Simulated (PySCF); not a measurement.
# `InChI=1S/C3H5N/c1-2-3-4/h1H,3-4H2`

Molfile (atoms numbered from 1):
```
C3H5N
     RDKit          3D

  9  8  0  0  0  0  0  0  0  0999 V2000
    1.9816   -0.3178   -0.3784 C   0  0  0  0  0  0  0  0  0  0  0  0
    0.8309   -0.3939   -0.0417 C   0  0  0  0  0  0  0  0  0  0  0  0
   -0.5762   -0.4393    0.3544 C   0  0  0  0  0  0  0  0  0  0  0  0
   -1.3291    0.7862    0.1290 N   0  0  0  0  0  0  0  0  0  0  0  0
    3.0013   -0.2549   -0.6758 H   0  0  0  0  0  0  0  0  0  0  0  0
   -0.6393   -0.6959    1.4156 H   0  0  0  0  0  0  0  0  0  0  0  0
   -1.0704   -1.2549   -0.1820 H   0  0  0  0  0  0  0  0  0  0  0  0
   -1.2899    1.0332   -0.8526 H   0  0  0  0  0  0  0  0  0  0  0  0
   -0.8937    1.5507    0.6315 H   0  0  0  0  0  0  0  0  0  0  0  0
  1  2  3  0
  2  3  1  0
  3  4  1  0
  1  5  1  0
  3  6  1  0
  3  7  1  0
  4  8  1  0
  4  9  1  0
M  END
```

Theory: quadratic response CAM-B3LYP/aug-cc-pVTZ first hyperpolarisability, Taylor convention, gas phase in PySCF 2.14.0. Geometry: PBE0-D3(BJ)/def2-TZVP.

(1) Give the tensor of the static β(0;0,0) in the axes of these coordinates.

Results:

(1) In au, Taylor convention; rows are the first index (the induced dipole):
|  | xx | yy | zz | xy | xz | yz |
| --- | --- | --- | --- | --- | --- | --- |
| x | -20.7 | -22.5 | -9.0 | +5.6 | -2.6 | -0.6 |
| y | +5.6 | -4.9 | -8.0 | -22.5 | -0.6 | +0.6 |
| z | -2.6 | +0.6 | +18.7 | -0.6 | -9.0 | -8.0 |

Norm of βᵢ = ⅓ Σⱼ (βᵢⱼⱼ + βⱼᵢⱼ + βⱼⱼᵢ): 55.3 au, hyper-Rayleigh value 22.5 au.

Time and hardware: the PySCF run behind this (9 atoms in its input) took 24 s on one thread of AMD EPYC 9R14, with a peak memory of 0.86 GiB. The host was shared, so the time is rough.
